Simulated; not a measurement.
# AlClFH: molecular dynamics

The plan is to follow the molecule's vibrations and see whether its bonds hold. The start is relaxed first. Runs: 150 steps of 0.5 fs at constant energy, with velocities drawn for 700 K; 150 steps of 0.5 fs under a Nosé-Hoover thermostat at 2000 K.

All numbers below are computed with an electronic-structure code (RKS PBE0/def2-SVPD).

**1. The structure to begin with**

Bond lengths: Al1–Cl2 2.230 Å, Al1–H3 1.560 Å, Al1–F4 1.690 Å. Angles: Cl2–Al1–H3 120.0°, Cl2–Al1–F4 120.0°, H3–Al1–F4 120.0°.

Structure file:

```xyz
4

Al    0.0000    0.0000    0.0000
Cl    0.0000    0.0000    2.2300
H     1.3510    0.0000   -0.7800
F    -1.4635    0.0000   -0.8450
```

**2. Preparing the start**

input.yaml

```yaml
crystal:
  periodic: [false, false, false]
  atoms:
    - { symbol: Al, position_ang: [0.0, 0.0, 0.0] }
    - { symbol: Cl, position_ang: [0.0, 0.0, 2.23] }
    - { symbol: H, position_ang: [1.351, 0.0, -0.78] }
    - { symbol: F, position_ang: [-1.4635, 0.0, -0.845] }
basis:
  gaussian: { orbitals: def2-SVPD }
hamiltonian:
  xc: pbe0
relax:
  f_tol: 0.02
  max_steps: 40
```

Launch:

```bash
$ dft run input.yaml --threads 1 --pin off --max-ram 2048MiB --backend cpu --events-out ev --progress --plain --runs-dir out
```

The program printed (excerpt; [...] marks lines left out):

```text
Warning: RAYON_NUM_THREADS=1 ignored (pool sized by the plan → 1); use --threads N
[...]
Functional definition: PBE0
[...]
797 factors; integrals over basis functions are off by at most 4.9e-4 eV
[...]
mean field -21838.73843326 eV, -802.5588345938 hartree, gradient 3.0e-5 eV, S^2 0.000000; 0 other end points of the search recorded, 0 dependent functions left out
[...]
reference -21838.73846699 eV, -802.5588358333 hartree; 20, 20 occupied and 62, 62 virtual orbitals, 797 factors
relax step   1: F+E_penalty+E_count = -21838.73843326 eV  Δ(F+E_penalty+E_count) = +0.000e0 eV  max|allowed force component| = 1.690e0 eV/Å  Δτ_max = 0.0000 Å  (26 SCF iters, accepted)
[...]
relax step   5: F+E_penalty+E_count = -21838.87091502 eV  Δ(F+E_penalty+E_count) = -1.822e-5 eV  max|allowed force component| = 2.877e-2 eV/Å  Δτ_max = 0.0016 Å  (24 SCF iters, accepted)
[...]
relax step   6: F+E_penalty+E_count = -21838.87092981 eV  Δ(F+E_penalty+E_count) = -1.479e-5 eV  max|allowed force component| = 4.002e-4 eV/Å  Δτ_max = 0.0010 Å  (19 SCF iters, accepted)
797 factors; integrals over basis functions are off by at most 5.3e-4 eV
[...]
mean field -21838.87092981 eV, -802.5637037520 hartree, gradient 3.9e-5 eV, S^2 0.000000; 1 other end points of the search recorded, 0 dependent functions left out
[...]
reference -21838.87096349 eV, -802.5637049898 hartree; 20, 20 occupied and 62, 62 virtual orbitals, 797 factors
Total energy: -21838.87096349 eV, -802.5637049898 hartree
Atom 0 at     0.015053     0.000000     0.029671 Å, force     0.000240    -0.000000     0.000236 eV/Å
Atom 1 at    -0.034522    -0.000000     2.127676 Å, force    -0.000240    -0.000000     0.000053 eV/Å
Atom 2 at     1.353786    -0.000000    -0.775840 Å, force    -0.000400    -0.000000    -0.000331 eV/Å
Atom 3 at    -1.446817    -0.000000    -0.776507 Å, force     0.000400     0.000000     0.000041 eV/Å
Dipole moment:     0.290429     0.000000    -0.095878 e Å
```

It took 26 s on 1 thread of Arm Neoverse N1, shared host; peak memory 0.14 GiB.

Step by step:

```csv
step,energy from step 1 (eV),largest force component (eV/Å)
1,0.0000,1.6898
2,-0.1231,0.4533
3,-0.1318,0.1493
4,-0.1325,0.0385
5,-0.1325,0.0288
6,-0.1325,0.0004
```

Step 1 is the start.

After: Bond lengths: Al1–Cl2 2.099 Å, Al1–H3 1.562 Å, Al1–F4 1.669 Å. Angles: Cl2–Al1–H3 122.4°, Cl2–Al1–F4 117.5°, H3–Al1–F4 120.1°.

**3. Run 1**

150 steps of 0.5 fs at constant energy, with velocities drawn for 700 K, from the relaxed start.

input.yaml

```yaml
crystal:
  periodic: [false, false, false]
  atoms:
    - { symbol: Al, position_ang: [0.015053, 0.0, 0.029671] }
    - { symbol: Cl, position_ang: [-0.034522, 0.0, 2.127676] }
    - { symbol: H, position_ang: [1.353786, 0.0, -0.77584] }
    - { symbol: F, position_ang: [-1.446817, 0.0, -0.776507] }
basis:
  gaussian: { orbitals: def2-SVPD }
hamiltonian:
  xc: pbe0
md:
  timestep: 0.5
  n_steps: 150
  ensemble: nve
  temperature: 700.0
  initial_velocities: maxwell_boltzmann
  seed: 509377
```

Launch:

```bash
$ dft run input.yaml --threads 1 --pin off --max-ram 2048MiB --backend cpu --events-out ev --progress --plain --runs-dir out
```

The program printed (excerpt; [...] marks lines left out):

```text
Warning: RAYON_NUM_THREADS=1 ignored (pool sized by the plan → 1); use --threads N
[...]
[... 1 set-up line as earlier in the session ...]
[...]
798 factors; integrals over basis functions are off by at most 3.8e-4 eV
[...]
mean field -21838.87093091 eV, -802.5637037924 hartree, gradient 2.3e-5 eV, S^2 0.000000; 0 other end points of the search recorded, 0 dependent functions left out
[...]
reference -21838.87096457 eV, -802.5637050297 hartree; 20, 20 occupied and 62, 62 virtual orbitals, 798 factors
md step     0: t =     0.00 fs  T =   700.0 K  F+E_penalty+E_count = -21838.87093091 eV  E_kin = 0.180964 eV  conserved = -21838.68996691 eV  (25 SCF iters)
[...]
md step    19: t =     9.50 fs  T =   232.7 K  F+E_penalty+E_count = -21838.74956034 eV  E_kin = 0.060153 eV  conserved = -21838.68940778 eV  (29 SCF iters)
[...]
md step    38: t =    19.00 fs  T =   352.6 K  F+E_penalty+E_count = -21838.78047946 eV  E_kin = 0.091153 eV  conserved = -21838.68932694 eV  (29 SCF iters)
[...]
md step    57: t =    28.50 fs  T =    84.5 K  F+E_penalty+E_count = -21838.71092915 eV  E_kin = 0.021844 eV  conserved = -21838.68908524 eV  (23 SCF iters)
[...]
md step    74: t =    37.00 fs  T =   264.0 K  F+E_penalty+E_count = -21838.75726644 eV  E_kin = 0.068242 eV  conserved = -21838.68902477 eV  (28 SCF iters)
md step    75: t =    37.50 fs  T =   312.5 K  F+E_penalty+E_count = -21838.76995084 eV  E_kin = 0.080796 eV  conserved = -21838.68915474 eV  (28 SCF iters)
```

**4. More of the same log: dynamics from the start**

Output, continued (excerpt; [...] marks lines left out):

```text
md step    76: t =    38.00 fs  T =   383.1 K  F+E_penalty+E_count = -21838.78840243 eV  E_kin = 0.099041 eV  conserved = -21838.68936175 eV  (28 SCF iters)
[...]
md step    94: t =    47.00 fs  T =   215.4 K  F+E_penalty+E_count = -21838.74501253 eV  E_kin = 0.055691 eV  conserved = -21838.68932137 eV  (29 SCF iters)
[...]
md step   112: t =    56.00 fs  T =   491.9 K  F+E_penalty+E_count = -21838.81702544 eV  E_kin = 0.127154 eV  conserved = -21838.68987149 eV  (28 SCF iters)
[...]
md step   130: t =    65.00 fs  T =   509.3 K  F+E_penalty+E_count = -21838.82141042 eV  E_kin = 0.131669 eV  conserved = -21838.68974108 eV  (28 SCF iters)
[...]
md step   148: t =    74.00 fs  T =   504.1 K  F+E_penalty+E_count = -21838.82016240 eV  E_kin = 0.130326 eV  conserved = -21838.68983621 eV  (28 SCF iters)
[...]
md step   149: t =    74.50 fs  T =   488.7 K  F+E_penalty+E_count = -21838.81605719 eV  E_kin = 0.126329 eV  conserved = -21838.68972834 eV  (29 SCF iters)
[...]
md step   150: t =    75.00 fs  T =   457.1 K  F+E_penalty+E_count = -21838.80776602 eV  E_kin = 0.118161 eV  conserved = -21838.68960517 eV  (23 SCF iters)
Total energy: -21838.80780009 eV, -802.5613837777 hartree
Atom 0 at     0.003704     0.005048     0.017845 Å, force     1.966314    -0.134465     0.508828 eV/Å
Atom 1 at    -0.038830    -0.000626     2.122930 Å, force    -0.017551     0.032193    -0.064033 eV/Å
Atom 2 at     1.436400    -0.054062    -0.746528 Å, force    -0.767302     0.070830     0.286533 eV/Å
Atom 3 at    -1.427043    -0.003134    -0.752410 Å, force    -1.181461     0.031442    -0.731328 eV/Å
Dipole moment:     0.236869     0.023171    -0.149529 e Å
```

Run time: 8.9 min. Hardware: 1 thread of Arm Neoverse N1, shared host; peak memory 0.14 GiB.

**5. The trajectory**

One step in 6; energies are changes from step 0:

```csv
time (fs),T (K),potential energy change (meV/atom),total energy change (meV/atom)
0.0,700,0.0,0.00
3.0,324,24.5,0.21
6.0,403,19.2,0.06
9.0,303,25.8,0.11
12.0,28,43.6,0.22
15.0,357,22.3,0.10
18.0,464,15.3,0.06
21.0,335,23.8,0.21
24.0,624,4.9,0.00
27.0,226,30.8,0.18
30.0,133,36.9,0.19
33.0,449,16.2,0.02
36.0,257,28.8,0.21
39.0,539,10.5,0.04
42.0,500,13.0,0.09
45.0,144,36.2,0.21
48.0,311,25.3,0.10
51.0,277,27.4,0.08
54.0,155,35.4,0.22
57.0,574,8.1,0.01
60.0,361,22.1,0.17
63.0,341,23.4,0.17
66.0,521,11.6,0.01
69.0,99,39.1,0.23
72.0,330,23.9,0.07
75.0,457,15.8,0.09
```

time (fs), T (K) and a bar:
```
      0.0        700 ##############################
      3.5        273 #########
      6.5        441 #################
     10.0        165 ####
     13.0         81 
     16.5        515 #####################
     19.5        308 ###########
     23.0        595 #########################
     26.0        387 ###############
     29.5         96 #
     32.5        421 ################
     36.0        257 #########
     39.0        539 ######################
     42.5        425 #################
     45.5        136 ###
     49.0        379 ##############
     52.0        149 ###
     55.5        415 ################
     58.5        513 #####################
     62.0        287 ##########
     65.0        509 #####################
     68.5        170 ####
     71.5        242 ########
     75.0        457 ##################
```

**6. Snapshots as a file**

Positions (Å) and forces (eV/Å):

```xyz
4
time_fs=9.5 T=233 dE=0.1214
Al    0.045    0.009    0.045   -0.618   -0.253   -1.538
Cl   -0.039   -0.002    2.119   -0.004    0.051    0.373
H     1.474   -0.093   -0.759   -0.940    0.131    0.430
F    -1.487   -0.004   -0.781    1.562    0.070    0.735
4
time_fs=19.0 T=353 dE=0.0905
Al    0.042    0.010    0.026   -2.068   -0.126    0.464
Cl   -0.044   -0.002    2.117    0.013    0.067    0.153
H     1.329   -0.102   -0.681    1.322   -0.023   -0.859
F    -1.465   -0.005   -0.757    0.733    0.083    0.242
4
time_fs=28.0 T=112 dE=0.1529
Al    0.011    0.006    0.009    2.890   -0.183    0.514
Cl   -0.049   -0.001    2.119    0.068    0.037   -0.169
H     1.456   -0.069   -0.844   -1.201    0.109    0.680
F    -1.420   -0.002   -0.727   -1.757    0.036   -1.025
4
time_fs=37.5 T=313 dE=0.1010
Al    0.033   -0.003    0.013   -0.944    0.027    1.389
Cl   -0.051    0.001    2.118    0.127   -0.016   -0.110
H     1.236    0.024   -0.822    1.533    0.008   -0.886
F    -1.434    0.002   -0.732   -0.716   -0.019   -0.393
4
time_fs=47.0 T=215 dE=0.1259
Al    0.059   -0.010    0.037   -0.561    0.284   -1.648
Cl   -0.051    0.002    2.115    0.133   -0.053    0.239
H     1.395    0.101   -0.933   -0.859   -0.151    0.794
F    -1.479    0.005   -0.755    1.287   -0.079    0.614
4
time_fs=56.0 T=492 dE=0.0539
Al    0.054   -0.010    0.029   -1.710    0.185   -0.265
Cl   -0.048    0.002    2.116    0.068   -0.060    0.142
H     1.353    0.098   -0.760    0.505   -0.044   -0.333
F    -1.476    0.005   -0.755    1.137   -0.081    0.457
4
time_fs=65.5 T=527 dE=0.0450
Al    0.013   -0.004    0.010    1.428    0.101    0.879
Cl   -0.044    0.001    2.121   -0.007   -0.028   -0.134
H     1.429    0.045   -0.700   -0.355   -0.046   -0.017
F    -1.432    0.002   -0.740   -1.065   -0.027   -0.728
4
time_fs=75.0 T=457 dE=0.0632
Al    0.004    0.005    0.018    1.966   -0.135    0.509
Cl   -0.039   -0.001    2.123   -0.018    0.032   -0.064
H     1.436   -0.054   -0.747   -0.767    0.071    0.286
F    -1.427   -0.003   -0.752   -1.181    0.031   -0.731
```

On run 1: The temperature starts at 700 K and averages 351 K in the second half, where it ranges from 55 to 636 K. About half is expected from a start at a minimum: kinetic energy passes into potential energy until both shares match. The total energy strays from its start by at most 0.27 meV/atom, 1.2 % of the mean kinetic energy, which is good for a step of 0.5 fs. The bonding pattern survives the run.

**7. Run 2**

150 steps of 0.5 fs under a Nosé-Hoover thermostat at 2000 K, from the relaxed start. H is given a mass of 2.014 u.

Changes to input.yaml since step 3:

```diff
@@ -14,5 +14,7 @@
   n_steps: 150
-  ensemble: nve
-  temperature: 700.0
+  ensemble: nvt_nose_hoover
+  temperature: 2000.0
   initial_velocities: maxwell_boltzmann
-  seed: 509377
+  seed: 511039
+  nose_hoover: { tau: 300.0, chain_length: 1 }
+  masses: [{ species: H, mass: 2.014 }]
```

Launch:

```bash
$ dft run input.yaml --threads 1 --pin off --max-ram 2048MiB --backend cpu --events-out ev --progress --plain --runs-dir out
```

The program printed (excerpt; [...] marks lines left out):

```text
Warning: RAYON_NUM_THREADS=1 ignored (pool sized by the plan → 1); use --threads N
[...]
[... 1 set-up line as earlier in the session ...]
[...]
798 factors; integrals over basis functions are off by at most 3.8e-4 eV
[...]
mean field -21838.87093091 eV, -802.5637037924 hartree, gradient 2.3e-5 eV, S^2 0.000000; 0 other end points of the search recorded, 0 dependent functions left out
[...]
reference -21838.87096457 eV, -802.5637050297 hartree; 20, 20 occupied and 62, 62 virtual orbitals, 798 factors
md step     0: t =     0.00 fs  T =  2000.0 K  F+E_penalty+E_count = -21838.87093091 eV  E_kin = 0.517040 eV  conserved = -21838.35389091 eV  (25 SCF iters)
[...]
md step    19: t =     9.50 fs  T =   940.2 K  F+E_penalty+E_count = -21838.59674942 eV  E_kin = 0.243072 eV  conserved = -21838.35371203 eV  (28 SCF iters)
[...]
md step    38: t =    19.00 fs  T =   358.2 K  F+E_penalty+E_count = -21838.44614336 eV  E_kin = 0.092610 eV  conserved = -21838.35370585 eV  (28 SCF iters)
[...]
md step    57: t =    28.50 fs  T =  1149.0 K  F+E_penalty+E_count = -21838.65025028 eV  E_kin = 0.297051 eV  conserved = -21838.35384621 eV  (29 SCF iters)
[...]
md step    74: t =    37.00 fs  T =  1580.0 K  F+E_penalty+E_count = -21838.76054611 eV  E_kin = 0.408470 eV  conserved = -21838.35386711 eV  (28 SCF iters)
md step    75: t =    37.50 fs  T =  1583.8 K  F+E_penalty+E_count = -21838.76145477 eV  E_kin = 0.409446 eV  conserved = -21838.35388052 eV  (29 SCF iters)
```

**8. More of the same log: dynamics from the start**

Output, continued (excerpt; [...] marks lines left out):

```text
md step    76: t =    38.00 fs  T =  1581.9 K  F+E_penalty+E_count = -21838.76090518 eV  E_kin = 0.408964 eV  conserved = -21838.35389362 eV  (28 SCF iters)
[...]
md step    94: t =    47.00 fs  T =   487.5 K  F+E_penalty+E_count = -21838.47661004 eV  E_kin = 0.126039 eV  conserved = -21838.35365187 eV  (28 SCF iters)
[...]
md step   112: t =    56.00 fs  T =   402.8 K  F+E_penalty+E_count = -21838.45436096 eV  E_kin = 0.104126 eV  conserved = -21838.35370711 eV  (28 SCF iters)
[...]
md step   130: t =    65.00 fs  T =  1414.2 K  F+E_penalty+E_count = -21838.71443815 eV  E_kin = 0.365611 eV  conserved = -21838.35381541 eV  (28 SCF iters)
[...]
md step   148: t =    74.00 fs  T =  1778.5 K  F+E_penalty+E_count = -21838.80558029 eV  E_kin = 0.459775 eV  conserved = -21838.35387188 eV  (28 SCF iters)
[...]
md step   149: t =    74.50 fs  T =  1754.7 K  F+E_penalty+E_count = -21838.79925546 eV  E_kin = 0.453635 eV  conserved = -21838.35386834 eV  (28 SCF iters)
[...]
md step   150: t =    75.00 fs  T =  1725.0 K  F+E_penalty+E_count = -21838.79137473 eV  E_kin = 0.445940 eV  conserved = -21838.35386194 eV  (24 SCF iters)
Total energy: -21838.79140895 eV, -802.5607814145 hartree
Atom 0 at     0.018001     0.009717     0.019967 Å, force    -0.339153    -0.134587    -0.147022 eV/Å
Atom 1 at    -0.022071    -0.004110     2.131119 Å, force    -0.123573     0.034433    -0.139132 eV/Å
Atom 2 at     1.494470    -0.040541    -0.595944 Å, force    -0.619229     0.057869    -0.110004 eV/Å
Atom 3 at    -1.489151    -0.001834    -0.788221 Å, force     1.081954     0.042285     0.396158 eV/Å
Dipole moment:     0.293934     0.024783    -0.166413 e Å
```

Wall time 9.1 min (1 thread of Arm Neoverse N1, shared host); peak memory 0.14 GiB.

**9. The trajectory**

The trajectory, every 8 steps (energies from step 0):

```csv
time (fs),T (K),potential energy change (meV/atom),conserved energy change (meV/atom)
0.0,2000,0.0,0.00
4.0,1751,16.1,0.01
8.0,1160,54.3,0.04
12.0,660,86.7,0.05
16.0,426,101.8,0.04
20.0,365,105.8,0.05
24.0,641,87.9,0.04
28.0,1102,58.2,0.01
32.0,1388,39.9,0.02
36.0,1559,28.9,0.01
40.0,1502,32.7,-0.01
44.0,964,67.7,0.03
48.0,377,105.7,0.06
52.0,228,115.4,0.05
56.0,403,104.1,0.05
60.0,823,77.1,0.04
64.0,1314,45.6,0.02
68.0,1646,24.4,0.03
72.0,1810,14.1,0.01
75.0,1725,19.9,0.01
```

time (fs), T (K) and a bar:
```
      0.0       2000 ##############################
      3.5       1808 ###########################
      6.5       1396 ####################
     10.0        875 ###########
     13.0        581 ######
     16.5        409 ###
     19.5        359 ##
     23.0        536 #####
     26.0        881 ###########
     29.5       1232 #################
     32.5       1413 ####################
     36.0       1559 #######################
     39.0       1558 #######################
     42.5       1213 #################
     45.5        707 ########
     49.0        299 #
     52.0        228 
     55.5        367 ##
     58.5        642 #######
     62.0       1078 ##############
     65.0       1414 ####################
     68.5       1676 #########################
     71.5       1803 ###########################
     75.0       1725 #########################
```

**10. Frames from the trajectory**

Extended XYZ, with forces in eV/Å:

```xyz
4
time_fs=9.5 T=940 dE=0.2742
Al   -0.050   -0.006    0.030    2.323    0.083    1.028
Cl    0.000    0.001    2.116   -0.471   -0.026    0.514
H     1.527    0.030   -0.299   -0.717   -0.039   -0.663
F    -1.438    0.003   -0.806   -1.135   -0.017   -0.879
4
time_fs=19.0 T=358 dE=0.4248
Al   -0.056   -0.009    0.056   -0.185    0.113   -0.148
Cl    0.023    0.002    2.118   -0.719   -0.045    1.121
H     1.476    0.045   -0.110    0.313   -0.025   -1.202
F    -1.466    0.005   -0.867    0.590   -0.042    0.230
4
time_fs=28.0 T=1102 dE=0.2327
Al   -0.058   -0.009    0.078   -0.330    0.145   -1.233
Cl    0.030    0.001    2.143   -0.505   -0.040    0.738
H     1.466    0.047   -0.367   -0.467   -0.054   -0.508
F    -1.475    0.005   -0.917    1.301   -0.051    1.003
4
time_fs=37.5 T=1584 dE=0.1095
Al   -0.069   -0.005    0.065    0.678    0.090   -0.798
Cl    0.025    0.000    2.185   -0.244   -0.020   -0.456
H     1.292    0.029   -0.827   -0.585   -0.042    0.589
F    -1.433    0.003   -0.929    0.151   -0.029    0.664
4
time_fs=47.0 T=488 dE=0.3943
Al   -0.061    0.003    0.034    0.713   -0.021    1.336
Cl    0.014   -0.002    2.217   -0.070    0.008   -1.351
H     0.954   -0.006   -1.111    1.154    0.005    0.149
F    -1.388    0.000   -0.914   -1.797    0.008   -0.134
4
time_fs=56.0 T=403 dE=0.4166
Al   -0.031    0.009    0.032    0.521   -0.126   -0.083
Cl    0.002   -0.003    2.218    0.033    0.031   -1.415
H     0.973   -0.037   -1.239    0.364    0.051    1.080
F    -1.409   -0.003   -0.899   -0.918    0.043    0.417
4
time_fs=65.5 T=1460 dE=0.1449
Al    0.011    0.012    0.030   -1.339   -0.156   -0.275
Cl   -0.011   -0.004    2.186    0.047    0.042   -0.994
H     1.182   -0.050   -0.997    0.334    0.050    0.286
F    -1.467   -0.004   -0.864    0.958    0.064    0.984
4
time_fs=75.0 T=1725 dE=0.0796
Al    0.018    0.010    0.020   -0.339   -0.135   -0.147
Cl   -0.022   -0.004    2.131   -0.124    0.034   -0.139
H     1.494   -0.041   -0.596   -0.619    0.058   -0.110
F    -1.489   -0.002   -0.788    1.082    0.042    0.396
```

Reading of run 2. Against a set 2000 K the second half averages 1042 K with a spread of 563 K; 63 meV/atom has gone into potential energy, and a thermostat that acts over some 300 fs has not made it up in 75 fs. The conserved energy strays from its start by at most 0.06 meV/atom, under 0.1 % of the mean kinetic energy, so a step of 0.5 fs is short enough over this time. No bond forms or breaks.

**11. Results**

| quantity | value |
| --- | --- |
| relaxation of the start | 5 moves, 0.132 eV lower |
| run 1: length | 150 steps of 0.5 fs |
| run 1: temperature, first and last step | 700 and 457 K |
| run 1: temperature, second half | mean 351 K, from 55 to 636 K |
| run 1: potential energy, second half | +23 meV/atom from this run's first step |
| run 1: largest change of the total energy | 0.27 meV/atom |
| run 1: bonds formed or broken | 0 |
| run 2: length | 150 steps of 0.5 fs |
| run 2: temperature, first and last step | 2000 and 1725 K |
| run 2: temperature, second half | mean 1042 K, from 226 to 1812 K |
| run 2: potential energy, second half | +63 meV/atom from this run's first step |
| run 2: largest change of the conserved energy | 0.06 meV/atom |
| run 2: bonds formed or broken | 0 |

Mean temperatures of the second halves: 351 K, 1042 K. No bond formed or broke in any run. Averages from a run of 75 fs with 4 atoms are rough. The nuclei move classically, without zero-point motion, which matters most for hydrogen.
